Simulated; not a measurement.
Input (CCSD(T)/aug-cc-pVDZ):

Input:
```yaml
crystal:
  periodic: [false, false, false]
  atoms:
    - {symbol: O, position_ang: [0.02055575, 1.37954633, -0.01097938]}
    - {symbol: C, position_ang: [-0.01134845, 0.01890589, 0.22432295]}
    - {symbol: H, position_ang: [0.91976598, 1.70434922, 0.11067332]}
    - {symbol: C, position_ang: [-1.34682762, -0.56808966, -0.05151891]}
    - {symbol: C, position_ang: [1.23987973, -0.74032850, -0.04973274]}
    - {symbol: H, position_ang: [-1.55796574, -0.61643837, -1.13244864]}
    - {symbol: H, position_ang: [1.46139415, -0.79556071, -1.12918124]}
    - {symbol: H, position_ang: [-2.13554147, 0.03305249, 0.40408140]}
    - {symbol: H, position_ang: [2.10665427, -0.27840017, 0.43425102]}
    - {symbol: H, position_ang: [-1.41082895, -1.58326961, 0.34158965]}
    - {symbol: H, position_ang: [1.16185374, -1.76302978, 0.32044181]}
basis:
  gaussian:
    orbitals: aug-cc-pVDZ
magnetization: {spin_polarized: true, initial_magnetization: 1}
correlation: {method: ccsd_t, electrons: outside_noble_gas}
```

Output:

```
Functional definition: HF
integrals: 0.77 GiB planned
1520 factors; integrals over basis functions are off by at most 7.8e-4 eV
mean field: 0.71 GiB planned
mean field evaluation 1: about -5234.7355 eV, gradient 2.8e1 eV
mean field evaluation 2: about -5234.7359 eV, gradient 2.8e1 eV
mean field evaluation 4: about -5238.8400 eV, gradient 3.3e0 eV
mean field evaluation 8: about -5238.9398 eV, gradient 2.2e-1 eV
mean field evaluation 16: about -5238.9239 eV, gradient 1.2e0 eV
mean field -5238.94091006 eV, -192.5275273631 hartree, gradient 2.8e-6 eV, S^2 0.761788; 0 other end points of the search recorded, 0 dependent functions left out
4 core orbitals not correlated
reference -5238.94091006 eV, -192.5275273631 hartree; 13, 12 occupied and 138, 139 virtual orbitals, 1520 factors
second order -16.97733994 eV of doubles, -0.00000000 eV of singles
coupled cluster: 3.41 GiB planned
cycle   1  -17.72367264 eV  change   -7.5e-1 eV  update   9.5e-2
cycle   2  -18.17178716 eV  change   -4.5e-1 eV  update   2.8e-2
cycle   3  -18.28779114 eV  change   -1.2e-1 eV  update   1.7e-2
cycle   4  -18.28849302 eV  change   -7.0e-4 eV  update   6.0e-3
cycle   5  -18.28704380 eV  change    1.4e-3 eV  update   3.0e-3
cycle   6  -18.28748478 eV  change   -4.4e-4 eV  update   1.2e-3
cycle   7  -18.28745308 eV  change    3.2e-5 eV  update   5.3e-4
cycle   8  -18.28745658 eV  change   -3.5e-6 eV  update   2.3e-4
cycle   9  -18.28749861 eV  change   -4.2e-5 eV  update   1.2e-4
cycle  10  -18.28744726 eV  change    5.1e-5 eV  update   6.0e-5
cycle  11  -18.28745270 eV  change   -5.4e-6 eV  update   3.2e-5
cycle  12  -18.28747163 eV  change   -1.9e-5 eV  update   1.4e-5
perturbative correction -0.57690957 eV, -0.0212010356 hartree
Total energy: -5257.80529126 eV, -193.2207805855 hartree
```

It need not be the lowest isomer of its formula.
